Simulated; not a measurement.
**Nudged elastic band run: C2H6NO, charge +1**

The input (input.yaml):

```yaml
crystal:
  periodic: [false, false, false]
  atoms:
    - { symbol: C, position_ang: [-0.082595, 1.179342, 1.173678] }
    - { symbol: O, position_ang: [0.227407, 0.586444, -0.119279] }
    - { symbol: C, position_ang: [-0.058948, -0.631626, -0.359249] }
    - { symbol: "N", position_ang: [0.222846, -1.150633, -1.516632] }
    - { symbol: H, position_ang: [-0.563714, 0.445578, 1.823927] }
    - { symbol: H, position_ang: [-0.741957, 2.022907, 0.973399] }
    - { symbol: H, position_ang: [0.865212, 1.516862, 1.591132] }
    - { symbol: H, position_ang: [-0.541331, -1.253587, 0.39654] }
    - { symbol: H, position_ang: [0.00086, -2.11776, -1.721752] }
    - { symbol: H, position_ang: [0.67223, -0.597527, -2.241773] }
total_charge: 1
basis:
  gaussian: { orbitals: "6-31G*" }
hamiltonian:
  xc: pbe0
neb:
  order_check: false
  images: 5
  f_tol: 0.03
  max_iterations: 60
  initial_path: idpp
  final_atoms:
    - { symbol: C, position_ang: [-0.08277791, 1.17938902, 1.17359247] }
    - { symbol: O, position_ang: [0.22657302, 0.5871634, -0.11977689] }
    - { symbol: C, position_ang: [-0.05869291, -0.63109535, -0.359266] }
    - { symbol: "N", position_ang: [0.22284073, -1.15062534, -1.51649744] }
    - { symbol: H, position_ang: [-0.56409064, 0.44535445, 1.82336384] }
    - { symbol: H, position_ang: [-0.74184115, 2.02328377, 0.97377111] }
    - { symbol: H, position_ang: [0.86524996, 1.51626651, 1.59106246] }
    - { symbol: H, position_ang: [-0.53982142, -1.25349925, 0.39695966] }
    - { symbol: H, position_ang: [0.67124442, -0.59813113, -2.24274617] }
    - { symbol: H, position_ang: [0.00132591, -2.11810609, -1.72047204] }
```

Run as:

```bash
$ dft run input.yaml --threads 1 --pin off --max-ram 2048MiB --backend cpu --events-out ev --progress --plain --runs-dir out
```

Output, in part (warnings, iteration lines, the closing report on the highest movable image, with atoms numbered from 0):

```
NEB end point (image 0): max|allowed force component| = 1.510e-3 eV/Å (the criterion of neb.relax_end_points is 1.000e-2)
NEB end point (image 6): max|allowed force component| = 9.630e-3 eV/Å (the criterion of neb.relax_end_points is 1.000e-2)
NEB iter   1: max|band force component| = 2.645e0 eV/Å  barrier→ = 1.8531 eV  barrier← = 1.8531 eV  Δτ_max = 0.1982 Å  (173 SCF iters)
NEB iter   2: max|band force component| = 1.597e0 eV/Å  barrier→ = 1.7689 eV  barrier← = 1.7689 eV  Δτ_max = 0.1993 Å  (148 SCF iters)
NEB iter   3: max|band force component| = 1.014e0 eV/Å  barrier→ = 1.6720 eV  barrier← = 1.6720 eV  Δτ_max = 0.0411 Å  (148 SCF iters)
NEB iter   4: max|band force component| = 4.432e-1 eV/Å  barrier→ = 1.6932 eV  barrier← = 1.6932 eV  CI = image 3  Δτ_max = 0.0391 Å  (138 SCF iters)
NEB iter   5: max|band force component| = 1.945e-1 eV/Å  barrier→ = 1.6978 eV  barrier← = 1.6978 eV  CI = image 3  Δτ_max = 0.0587 Å  (132 SCF iters)
NEB iter   6: max|band force component| = 1.262e-1 eV/Å  barrier→ = 1.6964 eV  barrier← = 1.6964 eV  CI = image 3  Δτ_max = 0.0394 Å  (131 SCF iters)
NEB iter   7: max|band force component| = 2.907e-1 eV/Å  barrier→ = 1.6856 eV  barrier← = 1.6856 eV  CI = image 3  Δτ_max = 0.0196 Å  (130 SCF iters)
NEB iter   8: max|band force component| = 3.659e-1 eV/Å  barrier→ = 1.6768 eV  barrier← = 1.6768 eV  CI = image 3  Δτ_max = 0.0393 Å  (125 SCF iters)
NEB iter   9: max|band force component| = 4.614e-1 eV/Å  barrier→ = 1.6555 eV  barrier← = 1.6555 eV  CI = image 3  Δτ_max = 0.0794 Å  (133 SCF iters)
NEB iter  10: max|band force component| = 3.676e-1 eV/Å  barrier→ = 1.6184 eV  barrier← = 1.6184 eV  CI = image 3  Δτ_max = 0.0638 Å  (131 SCF iters)
NEB iter  11: max|band force component| = 3.327e-1 eV/Å  barrier→ = 1.6140 eV  barrier← = 1.6140 eV  CI = image 3  Δτ_max = 0.0327 Å  (126 SCF iters)
NEB iter  12: max|band force component| = 5.603e-2 eV/Å  barrier→ = 1.6100 eV  barrier← = 1.6100 eV  CI = image 3  Δτ_max = 0.0015 Å  (126 SCF iters)
NEB iter  13: max|band force component| = 1.176e-2 eV/Å  barrier→ = 1.6099 eV  barrier← = 1.6099 eV  CI = image 3  Δτ_max = 0.0000 Å  (226 SCF iters)
Total energy: -5693.60693751 eV, -209.2361956881 hartree
Atom 0 at    -0.245826     1.206077     1.086238 Å, force    -0.001603     0.000961     0.011791 eV/Å
Atom 1 at     0.042278     0.508294    -0.171852 Å, force     0.000524    -0.008373    -0.009530 eV/Å
Atom 2 at     0.055243    -0.744642    -0.252087 Å, force     0.000918     0.011656     0.002844 eV/Å
Atom 3 at     0.322429    -1.394730    -1.421114 Å, force    -0.000942    -0.002347     0.001387 eV/Å
Atom 4 at    -0.427010     0.482567     1.882768 Å, force    -0.000622     0.001689     0.000636 eV/Å
Atom 5 at    -1.120126     1.823204     0.881262 Å, force    -0.000045    -0.001271    -0.002955 eV/Å
Atom 6 at     0.629805     1.824640     1.280719 Å, force     0.001564    -0.001569    -0.001744 eV/Å
Atom 7 at    -0.156925    -1.323113     0.655972 Å, force    -0.000262    -0.001723    -0.002013 eV/Å
Atom 8 at    -0.356723    -1.187940    -2.157084 Å, force    -0.000785    -0.000433    -0.000202 eV/Å
Atom 9 at     1.256865    -1.194358    -1.784832 Å, force     0.001253     0.001410    -0.000214 eV/Å
Dipole moment:    -0.028239     0.092535     0.122359 e Å
```

The forces met the threshold. A vibrational analysis at the climbing image gives one clearly imaginary mode, 915i cm⁻¹: a first-order saddle point. Limits of this set-up: the dipole of an ion depends on the origin.

Final band (atoms are numbered from 1 in the order of the input):

```json
{"image": "0", "path coordinate (Å)": "0.00", "energy (kJ/mol)": "0.0", "dihedral O2–C3–N4–H10 (°)": "0"}
{"image": "1", "path coordinate (Å)": "0.72", "energy (kJ/mol)": "4.3", "dihedral O2–C3–N4–H10 (°)": "5"}
{"image": "2", "path coordinate (Å)": "1.43", "energy (kJ/mol)": "80.0", "dihedral O2–C3–N4–H10 (°)": "27"}
{"image": "3", "path coordinate (Å)": "2.15", "energy (kJ/mol)": "155.3", "dihedral O2–C3–N4–H10 (°)": "62"}
{"image": "4", "path coordinate (Å)": "2.85", "energy (kJ/mol)": "82.4", "dihedral O2–C3–N4–H10 (°)": "114"}
{"image": "5", "path coordinate (Å)": "3.55", "energy (kJ/mol)": "5.6", "dihedral O2–C3–N4–H10 (°)": "166"}
{"image": "6", "path coordinate (Å)": "4.25", "energy (kJ/mol)": "0.0", "dihedral O2–C3–N4–H10 (°)": "-180"}
```

Time of the run: 4.8 min on 1 thread of Arm Neoverse N1, with other jobs on the host, peak memory 0.13 GiB.
